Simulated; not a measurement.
Input file:

```yaml
crystal:
  periodic: [false, false, false]
  atoms:
    - {symbol: N, position_ang: [0.000663, -0.165961, 0.555721]}
    - {symbol: C, position_ang: [-0.000170, 0.184950, -0.625027]}
    - {symbol: H, position_ang: [0.047794, 0.584489, 1.236633]}
    - {symbol: H, position_ang: [-0.054983, -0.482115, -1.511263]}
basis:
  gaussian: {orbitals: def2-SVP}
magnetization: {spin_polarized: false, initial_magnetization: 1}
correlation: {method: mp2, electrons: valence}
accuracy: high
output: {forces: true}
```

```sh
$ dft run in.yaml --threads 1 --pin off --events-out ev --progress --plain --max-ram 2393MiB
```

Log:

```
839 factors; integrals over basis functions are off by at most 3.1e-9 eV
mean field evaluation 1: about -2538.2256 eV, gradient 2.1e1 eV
mean field evaluation 2: about -2538.2281 eV, gradient 2.1e1 eV
mean field evaluation 4: about -2539.3683 eV, gradient 4.4e0 eV
mean field evaluation 8: about -2539.4739 eV, gradient 2.3e-1 eV
mean field -2539.47486430 eV, -93.3239799450 hartree, gradient 2.9e-8 eV, S^2 0.750000; 0 other end points of the search recorded, 0 dependent functions left out
mean field evaluation 16: about -2538.2454 eV, gradient 1.5e1 eV
mean field evaluation 32: about -2539.1985 eV, gradient 3.3e0 eV
2 core orbitals not correlated: weight in the atoms' cores, before any rotation towards them, 1.000 or more for the frozen orbitals, at most 0.000 for the correlated occupied ones
reference -2539.47486430 eV, -93.3239799450 hartree; 6, 5 occupied and 30, 31 virtual orbitals, 839 factors
second order -7.59285604 eV of doubles, -0.06227997 eV of singles
the calculation of the forces begins
Total energy: -2547.13000030 eV, -93.6053010044 hartree
Atom 0 at     0.000663    -0.165961     0.555721 Å, force    -0.026846    -0.428046     0.401411 eV/Å
Atom 1 at    -0.000170     0.184950    -0.625027 Å, force    -0.032066     0.067358    -1.120690 eV/Å
Atom 2 at     0.047794     0.584489     1.236633 Å, force     0.035035     0.268719     0.500662 eV/Å
Atom 3 at    -0.054983    -0.482115    -1.511263 Å, force     0.023876     0.091970     0.218618 eV/Å
Dipole moment:     0.004015     0.109270     0.009594 e Å
```

Forces (eV/Å):
```
N   -0.027 -0.428  0.401
C   -0.032  0.067 -1.121
H    0.035  0.269  0.501
H    0.024  0.092  0.219
```

Ran on 1 thread of AMD EPYC 9B14, shared host: 0.66 s wall, 0.16 GiB peak host memory.
